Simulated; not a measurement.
in.yaml

```yaml
crystal:
  periodic: [false, false, false]
  atoms:
    - {symbol: C, position_ang: [0.000000, 0.000000, 1.766200]}
    - {symbol: Ge, position_ang: [0.000000, 0.000000, -0.043800]}
    - {symbol: N, position_ang: [0.000000, 0.000000, -1.722400]}
basis:
  gaussian: {orbitals: 6-31G}
magnetization: {spin_polarized: false, initial_magnetization: 1}
correlation: {method: fic_mrcisd_q, electrons: outside_noble_gas, active_space: {window: {electrons: 3, orbitals: 3}, places: [1, 2]}}
```

```sh
$ dft run in.yaml --threads 1 --pin off --events-out ev --progress --plain --max-ram 2393MiB
```

Question: One thing in this input was set wrong on purpose, beside settings that are merely unusual. What is the gravest fault, and what does the program do?

Answer: Two definitions of the active space. How the run ends: refused.
```
Error: invalid value for `correlation.active_space`: name one of window, places and ras
```

Cost: the run behind this (3 atoms in its input) lasted 0.03 s of wall time on one thread of Arm Neoverse N1. The host was shared, and the program was a development build.
